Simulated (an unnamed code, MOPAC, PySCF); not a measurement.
Process, species as SMILES: NC=O + C (CH4) → C=O (CH2O) + CN (CH5N)

Wanted: bond separation energy (enthalpy at 298 K), in kcal/mol. Terms: dispersion terms only where a functional's name holds one; PM7 with its own dispersion and hydrogen-bond terms; spin-orbit terms left out; non-relativistic. First-principles rows: single points at B3LYP-D3(BJ) geometries (unnamed code), with unscaled harmonic terms from B3LYP/6-31G* at its own minima. Semi-empirical rows: MOPAC heats of formation at their own minima for 298 K.

| species | coefficient | E at BP86/def2-SVP (PySCF), Eh | E at wB97M-V/def2-TZVPD (unnamed code), Eh | H(298 K) - E, kcal/mol | heat of formation at PM7 (MOPAC), kcal/mol |
|---|---|---|---|---|---|
| NC=O | -1 | -169.77211 | -169.90839 | 31.50 | -44.10 |
| C (CH4) | -1 | -40.48104 | -40.49098 | 30.76 | -14.40 |
| C=O (CH2O) | +1 | -114.41489 | -114.50869 | 19.22 | -25.54 |
| CN (CH5N) | +1 | -95.77996 | -95.83871 | 43.14 | -3.44 |

Measured values: Active Thermochemical Tables 1.112 (ions: stationary electron), as tabulated in the package chemicals; CRC Handbook, as tabulated in the package chemicals; they hold spin-orbit and core effects, anharmonicity and other conformers.  Value to compare with, the measured value: 33.1 kcal/mol. 1 Eh = 627.5095 kcal/mol.

Q: Compute it at each level from the table, and compare with the measured value.

A: 
- BP86/def2-SVP: the sum of coefficient times E is 0.05830 Eh, or 36.58 kcal/mol; the thermal terms add 0.10. Result: 36.7 kcal/mol. Its error against the measured value is 3.6 kcal/mol.
- wB97M-V/def2-TZVPD: the sum of coefficient times E is 0.05197 Eh, or 32.61 kcal/mol; the thermal terms add 0.10. Result: 32.7 kcal/mol. Its error against the measured value is -0.4 kcal/mol.
- PM7: the sum of coefficient times heat of formation is 29.52 kcal/mol; it needs no thermal term. Its error against the measured value is -3.6 kcal/mol.
